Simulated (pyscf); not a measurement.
H₃C–BH–OH (SMILES CBO) + H₂ (SMILES [H][H]) → H₂B–CH₃ (SMILES BC) + H₂O (SMILES O), a four-centre exchange (singlet surface; B–O, H–H broken, B–H, H–O formed). Structures and frequencies: ωB97X-D3(BJ)/def2-SVP in PySCF. Energies in kcal/mol from the separated reactants.

Small-basis levels: PySCF, no dispersion term, spherical d functions. AM1 to PM7: differences of heats of formation from MOPAC, which are fitted to 298 K values and so differ in kind from electronic energies by zero-point and thermal terms. Cost: rough CPU time at the saddle relative to B3LYP/6-31G*, from one job on a shared machine.

```tsv
level	barrier	reaction energy	cost
HF/STO-3G	71.4	+42.2	0.05
HF/3-21G	61.1	+39.5	0.07
BP86/6-31G*	40.7	+38.3	1
B3LYP/3-21G	45.8	+50.5	0.7
AM1	58.1	+38.8	–
PM3	65.9	+62.5	–
PM7	?	+59.5	–
ωB97M-D3(BJ)/def2-TZVP	?	+31.8	–
```

**Question.** Fill in the missing entries.

**Answer.** 
- PM7, barrier: 54.1
- ωB97M-D3(BJ)/def2-TZVP, barrier: 41.6

Against the last row the barrier runs from -0.8 (BP86/6-31G*) to +29.9 kcal/mol (HF/STO-3G). At B3LYP/3-21G, PM7 this geometry lies under one side, so the entry may be no barrier of that level: it is a single point on another level's saddle. ωB97M-D3(BJ)/def2-TZVP has limits of its own. On the product side the descent ends in an adduct with a B–O contact, 11.8 kcal/mol under the separated species and 22.2 kcal/mol under the saddle at ωB97X-D3(BJ)/def2-TZVP. What is counted as broken (B–O) persists as a longer contact in the product adduct; parting that adduct is a step of its own. At the saddle there is also a short B–H contact that neither side keeps. One saddle was located; it need not be the lowest between these sides.
